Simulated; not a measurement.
Input file for the program: RO-B3LYP/cc-pV(T+d)Z on S2, 2S+1 = 3, a point of a bond scan (R = 1.904 Å). Files ending in .json are basis or fitting sets from the Basis Set Exchange.

Input:
```yaml
crystal:
  periodic: [false, false, false]
  atoms:
    - {symbol: S, position_ang: [-0.00000000, -0.00000000, -0.95183732]}
    - {symbol: S, position_ang: [0.00000000, 0.00000000, 0.95183732]}
basis:
  gaussian:
    orbitals: cc-pV_T+d_Z.json
    pivot_positions_ang: [[-0.00000000, -0.00000000, -0.95183732], [0.00000000, 0.00000000, 0.95183732]]
hamiltonian:
  xc: {name: B3LYP}
magnetization: {spin_polarized: false, initial_magnetization: 2}
output: {orbitals: {seedname: ./end}}
```

Program output:

```
Functional definition: B3LYP
[...]
integrals: 0.02 GiB planned
602 factors; their error is unknown
mean field: 0.26 GiB planned
mean field evaluation 1: about -21672.0497 eV, gradient 7.1e0 eV
mean field evaluation 2: about -21672.0816 eV, gradient 7.0e0 eV
mean field evaluation 4: about -21672.2050 eV, gradient 1.8e-1 eV
mean field evaluation 8: about -21672.2152 eV, gradient 3.9e-4 eV
mean field -21672.21516372 eV, -796.4392173116 hartree, gradient 8.5e-6 eV, S^2 2.000000; 0 other end points of the search recorded, 0 dependent functions left out
reference -21672.21533089 eV, -796.4392234551 hartree; 17, 15 occupied and 61, 63 virtual orbitals, 602 factors
Total energy: -21672.21533089 eV, -796.4392234551 hartree
```

The calculation finished and met its thresholds.

Cost: very roughly 1.9 core-seconds.
